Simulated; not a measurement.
## Molecular dynamics of C2H8N2O

input.yaml

```yaml
crystal:
  periodic: [false, false, false]
  atoms:
    - { symbol: H, position_ang: [1.216, 0.0048, -0.0672] }
    - { symbol: C, position_ang: [0.3464, -1.0299, 0.282] }
    - { symbol: C, position_ang: [-0.8546, -0.2812, 0.1218] }
    - { symbol: "N", position_ang: [-1.8819, -0.7788, -0.5989] }
    - { symbol: O, position_ang: [-0.9522, 0.924, 0.5274] }
    - { symbol: H, position_ang: [0.243, 1.3776, 0.4282] }
    - { symbol: "N", position_ang: [1.5192, 1.3125, 0.0308] }
    - { symbol: H, position_ang: [0.3809, -1.9773, -0.2389] }
    - { symbol: H, position_ang: [0.6998, -1.1038, 1.302] }
    - { symbol: H, position_ang: [-1.8619, -1.7209, -0.9439] }
    - { symbol: H, position_ang: [-2.6643, -0.1876, -0.8212] }
    - { symbol: H, position_ang: [2.1372, 1.5929, 0.7748] }
    - { symbol: H, position_ang: [1.6723, 1.8675, -0.7967] }
magnetization:
  spin_polarized: true
basis:
  gaussian: { orbitals: "6-31G" }
hamiltonian:
  xc: pbe
  dispersion: d4
md:
  timestep: 0.5
  n_steps: 150
  ensemble: nve
  temperature: 300.0
  initial_velocities: maxwell_boltzmann
  seed: 463097
```

Launched with:

```bash
$ dft run input.yaml --threads 1 --pin off --max-ram 2048MiB --backend cpu --events-out ev --progress --plain --runs-dir out
```

It starts from a rough guess of a transition structure, not a stationary point.

Output, in part (step lines, the closing report, with atoms numbered from 0):

```
md step     0: t =     0.00 fs  T =   300.0 K  F+E_penalty+E_count = -7220.00154889 eV  E_kin = 0.426558 eV  conserved = -7219.57499090 eV  (27 SCF iters)
md step     1: t =     0.50 fs  T =   306.9 K  F+E_penalty+E_count = -7220.01137338 eV  E_kin = 0.436418 eV  conserved = -7219.57495539 eV  (30 SCF iters)
md step     2: t =     1.00 fs  T =   312.5 K  F+E_penalty+E_count = -7220.01909359 eV  E_kin = 0.444336 eV  conserved = -7219.57475805 eV  (30 SCF iters)
[... lines left out ...]
Total energy: -7220.50533580 eV, -265.3486768563 hartree
Atom 0 at     0.956515    -0.583675     0.096872 Å, force    -1.216535    -1.858763    -0.029715 eV/Å
Atom 1 at     0.072420    -1.351294     0.277692 Å, force     1.920902    -0.363940     0.614023 eV/Å
Atom 2 at    -1.126134    -0.487107     0.089756 Å, force    -0.104156    -0.496898    -0.984632 eV/Å
Atom 3 at    -2.231850    -0.977829    -0.552867 Å, force     0.998575    -1.666437     0.396949 eV/Å
Atom 4 at    -1.039537     0.710912     0.394148 Å, force    -0.176725     1.953075     0.621924 eV/Å
Atom 5 at     1.515931     1.565811     0.376947 Å, force     1.781002     1.663687    -0.053627 eV/Å
Atom 6 at     2.378935     2.176934     0.130127 Å, force    -0.599097     0.945548     0.128551 eV/Å
Atom 7 at     0.117720    -2.301964    -0.377557 Å, force     0.147863     1.318451     0.938903 eV/Å
Atom 8 at     0.178457    -1.603126     1.393612 Å, force    -0.125705    -0.073143    -1.249833 eV/Å
Atom 9 at    -2.338596    -1.972619    -0.758308 Å, force    -0.037724     0.342649    -0.051105 eV/Å
Atom 10 at    -2.923524    -0.333948    -0.832535 Å, force    -1.200732     0.866300    -0.295738 eV/Å
Atom 11 at     2.970506     2.630815     0.937265 Å, force    -1.895375    -1.237103    -1.890312 eV/Å
Atom 12 at     2.148506     2.870831    -0.670952 Å, force     0.507707    -1.393427     1.854609 eV/Å
Dipole moment:    -0.468195    -0.542261    -0.156627 e Å
```

The steps, from the saved trajectory:

```csv
time (fs),T (K),potential energy less start (eV),conserved less start (meV/atom)
0.0,300,0.000,0.00
2.5,344,-0.062,0.07
5.0,520,-0.315,-0.12
7.5,402,-0.141,0.30
10.0,755,-0.655,-0.58
12.5,461,-0.227,0.12
15.0,585,-0.407,-0.10
17.5,526,-0.323,-0.14
20.0,849,-0.788,-0.56
22.5,704,-0.574,0.01
25.0,773,-0.674,-0.12
27.5,811,-0.730,-0.26
30.0,881,-0.831,-0.37
32.5,889,-0.840,-0.23
35.0,697,-0.562,0.16
37.5,793,-0.705,-0.38
40.0,753,-0.649,-0.36
42.5,748,-0.637,-0.01
45.0,841,-0.771,-0.15
47.5,827,-0.752,-0.18
50.0,951,-0.932,-0.51
52.5,694,-0.559,0.14
55.0,842,-0.774,-0.27
57.5,652,-0.501,-0.07
60.0,784,-0.694,-0.48
62.5,606,-0.434,0.06
65.0,693,-0.559,-0.01
67.5,795,-0.709,-0.45
70.0,753,-0.648,-0.34
72.5,724,-0.604,-0.08
75.0,655,-0.504,0.10
```

All steps were run. The conserved energy stayed within 0.73 meV per atom of its start (net change 0.1 meV per atom), so the integration is sound. The system heated up, since it started high on the potential surface and ran downhill. A run of 0.075 ps of so small a system gives no equilibrium averages. The orbitals stay closed-shell, which can raise the energy where a bond breaks towards radicals; this wasn't checked here. Limits of this set-up: no polarisation functions.

The step under study would form O5–H6, H1–N7 and break H1–C2, H6–N7. These pairs go: O5–H6 1.28 → 2.69 Å, H1–N7 1.35 → 3.11 Å, H1–C2 1.40 → 1.18 Å, H6–N7 1.34 → 1.09 Å. In the last frame they stand as before the step (other bonds may differ from the relaxed reactants and products). It ends as C2H5NO + H3N. Pairs count as bonded within 1.25 times the sum of covalent radii (0.12 Å more for H–H).

Last frame:

```xyz
13
Properties=species:S:1:pos:R:3
H 0.957 -0.584 0.097
C 0.072 -1.351 0.278
C -1.126 -0.487 0.090
N -2.232 -0.978 -0.553
O -1.040 0.711 0.394
H 1.516 1.566 0.377
N 2.379 2.177 0.130
H 0.118 -2.302 -0.378
H 0.178 -1.603 1.394
H -2.339 -1.973 -0.758
H -2.924 -0.334 -0.833
H 2.970 2.631 0.937
H 2.148 2.871 -0.671
```

Time of the run: 8.8 min on 1 thread of Arm Neoverse V2 (shared host), peak memory 0.14 GiB.
